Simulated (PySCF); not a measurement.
**CO2 (carbon dioxide): B3LYP/STO-3G**

Aim: the vertical singlet–triplet gap of CO2 (carbon dioxide) at B3LYP/STO-3G, from 2 runs. 

Program for the calculation: PySCF 2.14.0.

7 further runs of the same task are left out: 7 set aside as unsound or not needed.

### 1 The molecule

The species is CO2 (3 atoms), meant as a singlet with charge 0. As SMILES, `O=C=O`. The shape is that of a PBE0-D4/def2-TZVP optimisation.

Bond lengths: O1–C2 1.157 Å, C2–O3 1.157 Å. Angles: O1–C2–O3 180.0°.

### 2 The energy at B3LYP/STO-3G

File job.py:

```python
# O=C=O
from pyscf import gto, dft

system = gto.Mole()
system.atom = '''
O      0.702260    -2.063392     0.166731
C      0.000227     0.000094     0.000132
O     -0.702506     2.063297    -0.166844
'''
system.max_memory = 1860
system.basis = 'sto-3g'
system.verbose = 3
system.charge = 0
system.unit = 'bohr'
system.build()

mf = dft.RKS(system)
mf.xc = 'b3lyp'
mf.conv_tol = 1e-10
mf.grids.level = 5
mf.kernel()
if not mf.converged:
    mf = mf.newton().run(mf.mo_coeff, mf.mo_occ)

energy = mf.e_tot
print('E(%s) = %.9f' % ('B3LYP', energy))
```

Launch:

```
$ OMP_NUM_THREADS=1 python job.py
```

Standard output:

```text
converged SCF energy = -185.963645135388
E(B3LYP) = -185.963645135
```

Wall time 1.5 s (1 thread of Arm Neoverse V2, shared host); peak memory 0.18 GiB.

### 3 The triplet at the same level

File input.xyz:

```xyz
3
CO2
O      0.371620    -1.091900     0.088230
C      0.000120     0.000050     0.000070
O     -0.371750     1.091850    -0.088290
```

File calc.py:

```python
from pyscf import gto, dft

mol = gto.M(
    atom='input.xyz',
    basis='sto-3g',
    verbose=4,
    charge=0,
    spin=2,
    max_memory=1860,
)

mf = dft.UKS(mol)
mf.xc = 'b3lyp'
mf.grids.level = 5
mf.conv_tol = 1e-10
mf.kernel()
if not mf.converged:
    mf = mf.newton().run(mf.mo_coeff, mf.mo_occ)

etot = mf.e_tot
print('E(%s) = %.9f' % ('B3LYP', etot))
```

Launch:

```
$ OMP_NUM_THREADS=1 python calc.py
```

Standard output:

```text
PySCF version 2.14.0

[INPUT] num. atoms = 3
[INPUT] num. electrons = 22
[INPUT] charge = 0
[INPUT] spin (= nelec alpha-beta = 2S) = 2
[INPUT] symmetry False subgroup None
[INPUT] Mole.unit = angstrom
[INPUT] Symbol           X                Y                Z      unit          X                Y                Z       unit  Magmom
[INPUT]  1 O      0.371620000000  -1.091900000000   0.088230000000 AA    0.702260022411  -2.063391955413   0.166730535970 Bohr   0.0
[INPUT]  2 C      0.000120000000   0.000050000000   0.000070000000 AA    0.000226767135   0.000094486306   0.000132280829 Bohr   0.0
[INPUT]  3 O     -0.371750000000   1.091850000000  -0.088290000000 AA   -0.702505686807   2.063297469106  -0.166843919538 Bohr   0.0

nuclear repulsion = 58.5547118769778
number of shells = 9
number of NR pGTOs = 45
number of NR cGTOs = 15
basis = sto-3g
ecp = {}

[... 32 lines left out ...]
[... the frontier-level lines of each cycle are left out ...]
[... 3 lines left out ...]
[... 11 lines left out ...]
[... 11 lines left out ...]
[... 11 lines left out ...]
[... 5 lines left out ...]

cycle= 8 E= -185.699734222605  delta_E= -5.58e-07  |g|= 3.69e-05  |ddm|= 0.00225


cycle= 9 E= -185.699734224095  delta_E= -1.49e-09  |g|= 3.11e-06  |ddm|= 0.000179


cycle= 10 E= -185.69973422411  delta_E= -1.42e-11  |g|= 6.19e-07  |ddm|= 2.07e-05


Extra cycle  E= -185.69973422411  delta_E= -4.26e-13  |g|= 5.22e-07  |ddm|= 1.67e-06
converged SCF energy = -185.69973422411  <S^2> = 2.0009066  2S+1 = 3.0006043
E(B3LYP) = -185.699734224
```

Wall time 2.5 s (1 thread of Arm Neoverse V2, shared host); peak memory 0.18 GiB.

### 4 What came out

Level: B3LYP/STO-3G.

| quantity | value |
| --- | --- |
| singlet: total energy | -185.96365 Eh |
| singlet: dipole moment | 0.00 D |
| singlet: HOMO energy | -6.66 eV |
| singlet: LUMO energy | 3.85 eV |
| singlet: HOMO–LUMO gap | 10.51 eV |
| triplet: total energy | -185.69973 Eh |
| triplet: dipole moment | 0.00 D |
| triplet: HOMO energy (highest over α and β) | 0.79 eV |
| triplet: ⟨S²⟩ | 2.001 |
| vertical energy of the triplet above the singlet | 7.181 eV |

What this shows: At this shape the triplet lies 7.18 eV (693 kJ/mol) above the singlet. In a minimal basis such a difference can be off by several eV, whatever the method. Mulliken charges (singlet) run from -0.17 on O1 to +0.34 on C2.
